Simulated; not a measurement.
Input file:

```yaml
crystal:
  periodic: [false, false, false]
  atoms:
    - {symbol: Al, position_ang: [0.000000, 0.000000, 0.667829]}
    - {symbol: O, position_ang: [0.000000, 0.000000, -1.037569]}
    - {symbol: H, position_ang: [0.000000, 1.801583, 0.292106]}
    - {symbol: H, position_ang: [0.000000, -1.801583, 0.292106]}
    - {symbol: H, position_ang: [0.000000, 0.000000, -1.991619]}
basis:
  gaussian: {orbitals: cc-pVDZ}
total_charge: 1
magnetization: {spin_polarized: true, initial_magnetization: 1}
hamiltonian: {xc: hf}
output: {forces: true, orbitals: {seedname: orbitals}}
```

```sh
$ dft run in.yaml --threads 1 --pin off --events-out ev --progress --plain --max-ram 2393MiB
```

Problem. Roughly how long does this take on 1 thread of Arm Neoverse V1, shared host, and how much host memory?

Solution. 1.4 s wall and 0.17 GiB.

```
437 factors; integrals over basis functions are off by at most 1.4e-3 eV
mean field evaluation 1: about -8646.0258 eV, gradient 5.0e1 eV
mean field evaluation 2: about -8646.0790 eV, gradient 5.0e1 eV
mean field evaluation 4: about -8656.6078 eV, gradient 3.7e0 eV
mean field evaluation 8: about -8657.1218 eV, gradient 5.2e-1 eV
mean field evaluation 16: about -8657.1635 eV, gradient 2.0e-1 eV
mean field evaluation 32: about -8654.2418 eV, gradient 1.6e1 eV
mean field evaluation 64: about -8656.6154 eV, gradient 3.2e0 eV
mean field evaluation 96: about -8655.8558 eV, gradient 9.4e-1 eV
mean field evaluation 128: about -8647.1881 eV, gradient 2.6e1 eV
mean field evaluation 160: about -8651.4096 eV, gradient 2.4e0 eV
mean field evaluation 192: about -8651.1322 eV, gradient 8.8e0 eV
mean field evaluation 224: about -8657.0709 eV, gradient 5.7e-1 eV
mean field evaluation 256: about -8654.2190 eV, gradient 2.2e0 eV
mean field -8657.16654443 eV, -318.1450024695 hartree, gradient 5.3e-6 eV, S^2 0.898064; 3 other end points of the search recorded, 0 dependent functions left out
the calculation of the forces begins
reference -8657.16654443 eV, -318.1450024695 hartree; 12, 11 occupied and 35, 36 virtual orbitals, 437 factors
Total energy: -8657.16654443 eV, -318.1450024695 hartree
Atom 0 at     0.000000     0.000000     0.667829 Å, force    -0.000000     0.000000     0.342979 eV/Å
Atom 1 at     0.000000     0.000000    -1.037569 Å, force     0.000000     0.000000    -2.365713 eV/Å
Atom 2 at     0.000000     1.801583     0.292106 Å, force     0.000000    -1.703308     1.215711 eV/Å
Atom 3 at     0.000000    -1.801583     0.292106 Å, force    -0.000000     1.703308     1.215711 eV/Å
Atom 4 at     0.000000     0.000000    -1.991619 Å, force    -0.000000    -0.000000    -0.408689 eV/Å
Dipole moment:     0.000000     0.000000     0.169062 e Å
```

Forces (eV/Å):
```
Al   0.000  0.000  0.343
O    0.000  0.000 -2.366
H    0.000 -1.703  1.216
H    0.000  1.703  1.216
H    0.000  0.000 -0.409
```
